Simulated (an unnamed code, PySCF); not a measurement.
Molecule: sum formula HSiO, charge 0, multiplicity 2. It need not be the lowest isomer of its formula. 
Structure (B3LYP-D3(BJ)/def2-TZVP (unnamed code) minimum search):
```
O
H 1 0.9643
Si 1 1.6565 2 119.73
```
Charge 0, spin multiplicity 2.


Property: enthalpy of formation at 298 K (from the atomisation energy, B3LYP-D3(BJ)/def2-TZVP harmonic zero-point and thermal terms from PySCF, and the atoms' enthalpies of formation in the G2/97 table, which holds older values for B and Si; no spin-orbit terms, and no core term in the frozen-core levels), in kJ/mol. Correlated levels leave the core frozen unless marked. UHF or UKS for open shells. No spin-orbit coupling. No relativistic terms. The coupled-cluster limit lacks core correlation, which all-electron functionals hold. CBS(X,Y): correlation extrapolated as X^-3; Hartree-Fock from the larger set.

```tsv
level	program	enthalpy of formation at 298 K (kJ/mol)
revPBE-D3(BJ)/def2-TZVPD	unnamed code + dftd3	6.0
BHLYP-D3(BJ)/def2-TZVPD	unnamed code + dftd3	46.4
r2SCANh/def2-TZVPD	unnamed code	11.0
RI-MP2/aug-cc-pV(T+d)Z	unnamed code	-11.8
```

Question: What does CCSD(T)/CBS(def2-TZVPPD,def2-QZVPPD) (unnamed code) give?

Answer: -8.1 kJ/mol
